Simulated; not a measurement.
Atom: carbon atom, C, net charge 0, triplet state.

Property: singlet-triplet gap (E(singlet) - E(triplet); the singlet is one closed-shell determinant, which may describe it poorly; each state is the SCF solution reached for its spin; for the singlet the Hartree-Fock reference is unstable and T1 is 0.009), in kcal/mol. Valence correlation only, unless marked. Open shells are spin-unrestricted. Spin-orbit coupling is left out. Non-relativistic. CBS marks a two-point X^-3 extrapolation of the correlation energy; Hartree-Fock from the larger set.

```
level           program  singlet-triplet gap (kcal/mol)
--------------  -------  ------------------------------
HF/def2-TZVPPD  unnamed                            56.0
HF/def2-QZVPPD  unnamed                            55.8
```

**Question.** Estimate the value at CCSD(T)/CBS(aug-cc-pVTZ,aug-cc-pVQZ) as computed with an electronic-structure code.

**Answer.** 31.8 kcal/mol, so HF/def2-QZVPPD differs from it by 24.0 kcal/mol.
